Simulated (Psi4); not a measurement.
# HF (hydrogen fluoride) at B3LYP/d-aug-cc-pVTZ (sweep point 10)

Aim: the vertical ionisation energy of HF (hydrogen fluoride) at B3LYP/d-aug-cc-pVTZ (sweep point 10), from 2 runs. The job is set up through a Python script.

The results are computed with Psi4 1.11.

### 1 Starting point

HF has 2 atoms, charge 0, and is taken as a singlet. As SMILES, `F`. The coordinates come from a PBE0-D4/def2-TZVP relaxation.

Bond lengths: F1–H2 0.920 Å.

### 2 The energy at B3LYP/d-aug-cc-pVTZ (sweep point 10)

File run.py:

```python
import psi4

psi4.set_memory(1600000000)
psi4.set_num_threads(1)
psi4.set_output_file('fh.out', False)

molecule = psi4.geometry("""
0 1
F     -0.390000     0.144600    -0.196400
H      0.390000    -0.144600     0.196400
symmetry c1
""")

psi4.set_options({
    'basis': 'd-aug-cc-pVTZ',
    'puream': True,
    'scf_type': 'pk',
    'dft_radial_points': 99,
    'dft_spherical_points': 590,
})

e, wfn = psi4.energy('b3lyp', return_wfn=True)
print('E =', round(e, 9))
```

Launch:

```sh
$ python run.py
```

fh.out:

```text
[...]
  Running in c1 symmetry.
[...]
  Nuclear repulsion =    5.176952311050555
[...]
  Multiplicity = 1
[...]
  Nalpha       = 5
  Nbeta        = 5
[...]
    Number of basis functions: 94
[...]
   @RKS iter   1:  -100.42824486218126   -2.06720e-01   4.85575e-03 DIIS/ADIIS
[...]
   @RKS iter   6:  -100.49010955587549   -5.65608e-09   3.12220e-07 DIIS
[...]
    Orbital Energies [Eh]
    ---------------------
    Doubly Occupied:
       1A    -24.688018     2A     -1.210801     3A     -0.559903
       4A     -0.424275     5A     -0.424275
[...]
  @RKS Final Energy:  -100.49010955587549
   => Energetics <=
    Nuclear Repulsion Energy =              5.1769523110505551
    One-Electron Energy =                -150.4492515534813037
    Two-Electron Energy =                  53.5263459222453122
    DFT Exchange-Correlation Energy =      -8.7441562356900402
    Empirical Dispersion Energy =           0.0000000000000000
    VV10 Nonlocal Energy =                  0.0000000000000000
    Total Energy =                       -100.4901095558754918
[...]
 Multipole Moments:
 ------------------------------------------------------------------------------------
     Multipole            Electronic (a.u.)      Nuclear  (a.u.)        Total (a.u.)
 ------------------------------------------------------------------------------------
 L = 1.  Multiply by 2.5417464519 to convert [e a0] to [Debye]
 Dipole X            :          0.0000000           -0.0000000            0.0000000
 Dipole Y            :          0.0000000            0.0000000            0.0000000
 Dipole Z            :         -0.1529866            0.8627082            0.7097216
 Magnitude           :                                                    0.7097216
[...]
```

The script printed:

```text
E = -100.490109556
```

Run time: 3.6 s. Hardware: 1 thread of INTEL XEON PLATINUM 8581C at 2.30GHz (Emerald Rapids), shared host; peak memory 0.69 GiB.

### 3 The doublet cation

File run.py:

```python
import psi4

psi4.set_memory('1600 MB')
psi4.set_num_threads(1)
psi4.set_output_file('fh.out', False)

geom = psi4.geometry("""
1 2
F     -0.390000     0.144600    -0.196400
H      0.390000    -0.144600     0.196400
symmetry c1
""")

psi4.set_options({
    'basis': 'd-aug-cc-pVTZ',
    'reference': 'uks',
    'puream': True,
    'scf_type': 'pk',
    'dft_radial_points': 99,
    'dft_spherical_points': 590,
    'maxiter': 150,
})

E = psi4.energy("b3lyp")
print(f'b3lyp energy: {E:.10f} Eh')
```

Launch:

```sh
$ python run.py
```

fh.out:

```text
[...]
  Running in c1 symmetry.
[...]
  Nuclear repulsion =    5.176952311050555
[...]
  Multiplicity = 2
[...]
  Nalpha       = 5
  Nbeta        = 4
[...]
    Number of basis functions: 94
[...]
   @UKS iter   1:   -99.86918331915983    3.52341e-01   2.49865e-03 ADIIS/DIIS
[...]
   @UKS iter   7:   -99.89053667835195   -2.33994e-08   1.80871e-07 DIIS
[...]
   @S^2 Observed:                7.517753829E-01
[...]
    Orbital Energies [Eh]
    ---------------------
    Alpha Occupied:
       1A    -25.358312     2A     -1.826149     3A     -1.121446
       4A     -1.092192     5A     -0.999119
    Alpha Virtual:
       6A     -0.334081     7A     -0.163133     8A     -0.151660
       9A     -0.146872    10A     -0.106214    11A     -0.074087
      12A     -0.068312    13A     -0.067528    14A     -0.053497
      15A     -0.038818    16A     -0.036877    17A     -0.036315
      18A     -0.028359    19A     -0.024624    20A      0.003167
      21A      0.010063    22A      0.011998    23A      0.056062
      24A      0.099080    25A      0.102556    26A      0.104238
[...]
  @UKS Final Energy:   -99.89053667835195
   => Energetics <=
    Nuclear Repulsion Energy =              5.1769523110505551
    One-Electron Energy =                -144.5878104675239797
    Two-Electron Energy =                  47.9277274409786287
    DFT Exchange-Correlation Energy =      -8.4074059628571405
    Empirical Dispersion Energy =           0.0000000000000000
    VV10 Nonlocal Energy =                  0.0000000000000000
    Total Energy =                        -99.8905366783519497
[...]
 Multipole Moments:
 ------------------------------------------------------------------------------------
     Multipole            Electronic (a.u.)      Nuclear  (a.u.)        Total (a.u.)
 ------------------------------------------------------------------------------------
 L = 1.  Multiply by 2.5417464519 to convert [e a0] to [Debye]
 Dipole X            :          0.0000000           -0.0000000            0.0000000
 Dipole Y            :          0.0000000            0.0000000            0.0000000
 Dipole Z            :          0.0352137            0.8627082            0.8979219
 Magnitude           :                                                    0.8979219
[...]
```

Standard output:

```text
b3lyp energy: -99.8905366784 Eh
```

Wall time 5.4 s (1 thread of INTEL XEON PLATINUM 8581C at 2.30GHz (Emerald Rapids), shared host); peak memory 0.69 GiB.

### 4 Results

Level: B3LYP/d-aug-cc-pVTZ (sweep point 10).

| quantity | value |
| --- | --- |
| singlet HF: total energy | -100.49011 Eh |
| singlet HF: dipole moment | 1.80 D |
| singlet HF: HOMO energy | -11.55 eV |
| singlet HF: LUMO energy | -0.74 eV |
| singlet HF: HOMO–LUMO gap | 10.80 eV |
| doublet cation: total energy | -99.89054 Eh |
| doublet cation: HOMO energy (highest over α and β) | -26.29 eV |
| doublet cation: LUMO energy (lowest over α and β) | -21.22 eV |
| doublet cation: ⟨S²⟩ | 0.752 |
| vertical ionisation energy (to the doublet cation) | 16.315 eV |

The vertical ionisation energy comes to 16.32 eV (1574 kJ/mol). The negative HOMO energy of the first species, 11.55 eV, lies 4.77 eV below that difference.
